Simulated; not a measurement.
**Rock-salt MgSe**

Calculation: r²SCAN (plane waves, PAW).

Settings: plane-wave cutoff 500 eV, 6×8×1 k mesh (along the axes of the cell as run), gaussian smearing 0.02 eV, scalar-relativistic PAW data made under PBE.

Cell: relaxed at this level.

surface energy of the (110) face: 0.82 J/m²
ionisation potential of the slab: 5.16 eV

The slab of 16 atoms is relaxed and unreconstructed.

The computed numbers hold no vibrational or temperature effects.

Computing time: about 14 core-minutes (a rough figure).
